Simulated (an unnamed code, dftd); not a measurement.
Reaction: ClF (SMILES ClF) → F (doublet) + Cl (doublet) (the Cl-F bond breaks)
Each species at its own B3LYP-D3(BJ)/def2-TZVP minimum (unnamed code).

Property: bond dissociation energy (enthalpy at 298 K, B3LYP-D3(BJ) rigid-rotor harmonic-oscillator terms), in kJ/mol. Radicals and triplets start from unrestricted determinants; spin-orbit coupling is neglected. Correlated methods leave the cores frozen. Rows without X2C or -DK are non-relativistic. CBS(X,Y): correlation extrapolated as X^-3, Hartree-Fock from the larger set (Q,5: extrapolated as (X+1)exp(-9√X)). A bracket is a step between two methods taken in the basis named. Functionals run without relativity, which enters their misses. Double hybrids freeze cores in their MP2 part. 'core' is core correlation in cc-pwCVTZ (1s frozen past Ne), 'X2C' scalar relativity in cc-pVTZ-DK, both at CCSD(T).

From measured enthalpies of formation at 298 K: 61.3 kcal/mol (Active Thermochemical Tables 1.112 (ions: stationary electron), as tabulated in the package chemicals). The calculations leave out spin-orbit terms.

```csv
level,program,bond dissociation energy (kJ/mol),error against that value
PBE-D4/def2-TZVPD,unnamed code + dftd4,300.8,44.4
r2SCAN-D4/def2-TZVPD,unnamed code + dftd4,258.2,1.8
PBE0-D3(BJ)/def2-TZVPD,unnamed code + dftd3,253.0,-3.4
B2PLYP-D4/def2-TZVPD,unnamed code + dftd4,249.1,-7.3
B2PLYP/def2-TZVPD,unnamed code,248.3,-8.1
B2GP-PLYP/def2-TZVPD,unnamed code,241.4,-15.0
"MP2/CBS(cc-pV(Q+d)Z,cc-pV(5+d)Z)",unnamed code,287.7,31.3
CCSD/cc-pV(D+d)Z,unnamed code,170.7,-85.7
"CCSD/CBS(cc-pV(T+d)Z,cc-pV(Q+d)Z)",unnamed code,234.8,-21.6
CCSD(T)/cc-pV(Q+d)Z,unnamed code,249.1,-7.3
"CCSD(T)/CBS(cc-pV(Q+d)Z,cc-pV(5+d)Z)",unnamed code,260.7,4.3
CCSDTQ/cc-pV(D+d)Z,unnamed code,185.2,-71.2
"CCSD(T)/CBS(cc-pV(Q+d)Z,cc-pV(5+d)Z) + [CCSDT(Q) - CCSD(T)]/cc-pV(Q+d)Z + [CCSDTQ - CCSDT(Q)]/cc-pV(D+d)Z + core + X2C",unnamed code,261.7,5.3
```
